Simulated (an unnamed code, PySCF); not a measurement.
Pair of molecules: HF (SMILES F) (first 2 atoms) with HF (SMILES F); geometry from B3LYP-D3(BJ)/def2-TZVP, rigid monomers moved along the line of their centres of mass till F1···H4 is 2.52 Å.
(charge 0, multiplicity 1):
```csv
atom,x (Å),y (Å),z (Å)
F,-0.0019,-0.0457,0.2412
H,-0.5306,-0.7020,-0.1468
F,-0.1707,-0.4023,3.6556
H,-0.0255,-0.1805,2.7623
```

Interaction energies are E(AB) − E(A) − E(B) at the monomers' geometry in the complex; basis-set methods are counterpoise corrected.

Cores are frozen in the correlated methods. CBS: X⁻³ extrapolation of the correlation energy, Hartree–Fock from the larger set.

The values were computed with the unnamed code with Gaussian orbitals; PySCF for the dispersion terms.

PBE/def2-TZVPPD gives -2.67 kcal/mol for the interaction energy.

### Question
Predict the shift from PBE, with its sign, for: PBE-D3(BJ)/def2-TZVPPD, r2SCAN/def2-TZVPPD, B3LYP/def2-TZVPPD, wB97M-V/def2-TZVPPD, MP2/CBS(aug-cc-pVTZ, aug-cc-pVQZ), CCSD(T)/CBS(aug-cc-pVTZ, aug-cc-pVQZ).

### Answer
PBE-D3(BJ)/def2-TZVPPD -0.15; r2SCAN/def2-TZVPPD -0.06; B3LYP/def2-TZVPPD 0.20; wB97M-V/def2-TZVPPD 0.01; MP2/CBS(aug-cc-pVTZ, aug-cc-pVQZ) 0.01; CCSD(T)/CBS(aug-cc-pVTZ, aug-cc-pVQZ) -0.02 kcal/mol. 3 of 6 lie above PBE; the widest gap is to B3LYP/def2-TZVPPD.
